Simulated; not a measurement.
`O=C(F)C(=O)F` + H₂ → `O=CF` + `O=CF` at 700 K and 1 bar (hydrogenolysis of a C–C bond).

Calculated with an electronic-structure code (gas phase, PBE0-D4/def2-TZVP geometries, no zero-point term in ΔE). CBS: def2 TZ/QZ extrapolation, frozen cores. One conformer a species, not always the lowest.

| species | CCSD(T)/CBS energy (Eh) | H − E (kJ/mol) | S (J/(mol·K)) |
| --- | --- | --- | --- |
| `O=C(F)C(=O)F` | -426.00528 | 116.4 | 390.1 |
| H₂ | -1.17463 | 46.8 | 155.3 |
| `O=CF` | -213.60391 | 85.8 | 288.4 |
| `O=CF` | -213.60391 | 85.8 | 288.4 |

H − E and S are ideal-gas, rigid-rotor, harmonic terms from PBE0-D4/def2-TZVP, for one conformer and one mirror image of each species. 1 Eh = 2625.50 kJ/mol, R = 8.31446 J/(mol·K).

Question: By hand: ΔE, ΔH, ΔS and ΔG.

Answer: ΔE = (-213.60391) + (-213.60391) − (-426.00528) − (-1.17463) = -0.02791 Eh = -73.3 kJ/mol. Δ(H − E) = 85.8 + 85.8 − 116.4 − 46.8 = 8.4, so ΔH = -64.9 kJ/mol. ΔS = 288.4 + 288.4 − 390.1 − 155.3 = 31.4 J/(mol·K). ΔG = -64.9 − 700 × (31.4)/1000 = -86.9 kJ/mol.

Question: By hand: the equilibrium constant, and the temperature at which ΔG would vanish if ΔH and ΔS stayed fixed.

Answer: log₁₀ K = −ΔG/(RT ln 10) = 6.5. ΔH and −TΔS have one sign here, so there is no such temperature.

TΔS isn't small against ΔH here. A doubt of 5 kJ/mol in ΔE shifts log₁₀ K by 0.4 here. Other conformers and mirror images would add mixing entropy, several J/(mol·K) or more a flexible species. Modes under 60 cm⁻¹, often nearly free rotors, make the harmonic entropy too high. These are equilibria of isolated gas molecules and say nothing of rates. Largest T1 diagnostic: 0.016 (customary marks: 0.02 for closed shells, 0.045 for open ones).

Wall-clock times of runs on species here (2 to 6 atoms): PBE0-D4/def2-TZVP relaxation (3 runs), 0.15 to 15 s each on 2 to 4 threads, plus one NVIDIA H100 GPU for one of the runs; PBE0-D4/def2-TZVP vibrational analysis (3 runs), 0.15 to 36 s each on 2 to 4 threads, plus one NVIDIA H100 GPU for one of the runs. They ran on AMD EPYC 7R13 or Arm Neoverse V1 (where recorded). Some hosts and some GPUs were shared with other jobs. The program was a development build.
